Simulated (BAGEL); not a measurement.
**BCl (SMILES [B]Cl): NEVPT2(10,8)/6-31G(d) (density fitting with cc-pvqz-jkfit, spherical functions)**

What is the vertical electron affinity of BCl at NEVPT2(10,8)/6-31G* (density fitting with cc-pvqz-jkfit, spherical functions)? 

The results are computed with BAGEL 1.2.2.

10 further runs of the same task are left out: 10 set aside as unsound or not needed.

## (1) The system as given

The species is BCl (2 atoms), meant as a singlet with charge 0. As SMILES, `[B]Cl`. The coordinates come from a PBE0-D4/def2-TZVP relaxation.

Bond lengths: B1–Cl2 1.718 Å.

## (2) The energy at NEVPT2(10,8)/6-31G(d) (density fitting with cc-pvqz-jkfit, spherical functions)

input.json

```json
{ "bagel" : [

{
  "title" : "molecule",
  "basis" : "6-31gs.json",
  "df_basis" : "cc-pvqz-jkfit",
  "angstrom" : true,
  "geometry" : [
    { "atom" : "B", "xyz" : [       0.000000,       0.000000,      -0.069660 ] },
    { "atom" : "Cl", "xyz" : [       0.000000,       0.000000,       1.648190 ] }
  ]
},

{
  "title" : "hf"
},

{
  "title" : "casscf",
  "nstate" : 1,
  "nact" : 8,
  "nclosed" : 6,
  "nspin" : 0,
  "maxiter" : 200,
  "natocc" : true
},

{
  "title" : "nevpt2",
  "nstate" : 1,
  "nact" : 8,
  "nclosed" : 6,
  "nspin" : 0,
  "maxiter" : 200,
  "natocc" : true,
  "ncore" : 6
},

{
  "title" : "print",
  "file" : "orbitals.molden",
  "orbitals" : true
}

]}
```

The basis set 6-31G* is read from a file made from the Basis Set Exchange's data (not shown).

On the command line:

```bash
$ BAGEL_NUM_THREADS=1 BAGEL input.json > input.out
```

The log of the run:

```text
* using 1 threads per process

  ===============================================================
  ===============================================================

  *** Geometry ***

  { "atom" : "B", "xyz" : [      0.000000,      0.000000,     -0.131638 ] },
  { "atom" : "Cl", "xyz" : [      0.000000,      0.000000,      3.114628 ] },

  Number of auxiliary basis functions:      254

  Since a DF basis is specified, we compute 2- and 3-index integrals:
    o Being stored without compression. Storage requirement is 0.002 GB

  Number of basis functions:       32
  Number of electrons      :       22

    * METHOD: MOLECULE                             0.04

  *** RHF ***

  === Nuclear Repulsion ===
    26.1839292761

      * DIIS with orbital gradients will be used.

[... 6 lines left out ...]
    * SCF iteration converged.
[... 1 line left out ...]
    * Permanent dipole moment:
[... 22 lines left out ...]
    * Second-order optimization converged. *
[... 1 line left out ...]
     guess   0:   closed 11111...             open ........

  === FCI iteration ===

      0  0      -484.10347634     4.62e-03      0.00
      1  0      -484.16114229     1.87e-03      0.00
      2  0      -484.16639025     6.84e-04      0.00
[... 11 lines of this table left out ...]
     14  0 *    -484.16721889     7.06e-11      0.00

     * ci vector, state   0, <S^2> = 0.0000
       22222...     0.9585752642
       2222.2..    -0.1729896221
       2222..2.    -0.1729896221
       222.2..2    -0.0661214669

    * METHOD: CASSCF                               1.16

    * freezing 6 orbitals

  === DF-NEVPT2 calculation ===

    * 3-index integral transformation done
    * assembly done

      NEVPT2 correlation energy:   -0.1285139749      0.02

          (+0)      0.0000000000
          (+0)'     0.0000000000
          (+1)      0.0000000000
          (+1)'     0.0000000000
          (+2)      0.0000000000
          (-1)      0.0000000000
          (-1)'    -0.0491521528
          (-2)     -0.0793618220

      NEVPT2 total energy:       -484.2957328630

    * METHOD: NEVPT2                              12.12

    * METHOD: PRINT                                0.00

  ===============================================================
```

Wall time 14 s (1 thread of Arm Neoverse V1, shared host); peak memory 0.5 GiB.

## (3) The doublet anion

job.json

```json
{ "bagel" : [

{
  "title" : "molecule",
  "basis" : "6-31gs.json",
  "df_basis" : "cc-pvqz-jkfit",
  "angstrom" : true,
  "geometry" : [
    { "atom" : "B", "xyz" : [       0.000000,       0.000000,      -0.069660 ] },
    { "atom" : "Cl", "xyz" : [       0.000000,       0.000000,       1.648190 ] }
  ]
},

{
  "title" : "hf"
},

{
  "title" : "casscf",
  "nstate" : 1,
  "nact" : 8,
  "nclosed" : 6,
  "charge" : -1,
  "nspin" : 1,
  "maxiter" : 200,
  "natocc" : true
},

{
  "title" : "nevpt2",
  "nstate" : 1,
  "nact" : 8,
  "nclosed" : 6,
  "charge" : -1,
  "nspin" : 1,
  "maxiter" : 200,
  "natocc" : true,
  "ncore" : 6
},

{
  "title" : "print",
  "file" : "orbitals.molden",
  "orbitals" : true
}

]}
```

The basis set 6-31G* is read from a file made from the Basis Set Exchange's data (not shown).

On the command line:

```bash
$ BAGEL_NUM_THREADS=1 BAGEL job.json > job.out
```

The log of the run:

```text
* using 1 threads per process

  ===============================================================
  ===============================================================

  *** Geometry ***

  { "atom" : "B", "xyz" : [      0.000000,      0.000000,     -0.131638 ] },
  { "atom" : "Cl", "xyz" : [      0.000000,      0.000000,      3.114628 ] },

  Number of auxiliary basis functions:      254

  Since a DF basis is specified, we compute 2- and 3-index integrals:
    o Being stored without compression. Storage requirement is 0.002 GB

  Number of basis functions:       32
  Number of electrons      :       22

    * METHOD: MOLECULE                             0.04

  *** RHF ***

  === Nuclear Repulsion ===
    26.1839292761

      * DIIS with orbital gradients will be used.

[... 6 lines left out ...]
    * SCF iteration converged.
[... 1 line left out ...]
    * Permanent dipole moment:
[... 22 lines left out ...]
    * Second-order optimization converged. *
[... 1 line left out ...]
     guess   0:   closed 11111...             open .....1..

  === FCI iteration ===

      0  0      -484.04470932     4.94e-03      0.00
      1  0      -484.07901792     1.43e-03      0.00
      2  0      -484.08088325     4.25e-04      0.00
[... 9 lines of this table left out ...]
     12  0 *    -484.08105155     6.78e-11      0.00

     * ci vector, state   0, <S^2> = 0.7500
       22222a..     0.9745856631
       2222.a2.     0.1934017652
       222.2a.2     0.0662434203

    * METHOD: CASSCF                               1.40

    * freezing 6 orbitals

  === DF-NEVPT2 calculation ===

    * 3-index integral transformation done
    * assembly done

      NEVPT2 correlation energy:   -0.1461744745      0.01

          (+0)      0.0000000000
          (+0)'     0.0000000000
          (+1)      0.0000000000
          (+1)'     0.0000000000
          (+2)      0.0000000000
          (-1)      0.0000000000
          (-1)'    -0.0508138345
          (-2)     -0.0953606399

      NEVPT2 total energy:       -484.2272260212

    * METHOD: NEVPT2                              10.53

    * METHOD: PRINT                                0.00

  ===============================================================
```

Run time: 12 s. Hardware: 1 thread of Arm Neoverse V1, shared host; peak memory 0.49 GiB.

## (4) What came out

Level: NEVPT2(10,8)/6-31G* (density fitting with cc-pvqz-jkfit, spherical functions), 6 core orbitals frozen.

```
                                         quantity          value
                        singlet BCl: total energy  -484.29573 Eh
                      doublet anion: total energy  -484.22723 Eh
vertical electron affinity (to the doublet anion)      -1.864 eV
```

What this shows: The anion lies 1.86 eV (43 kcal/mol) above the neutral: the electron isn't bound at this level, and such a value depends on the basis. Without diffuse functions anions come out too high.
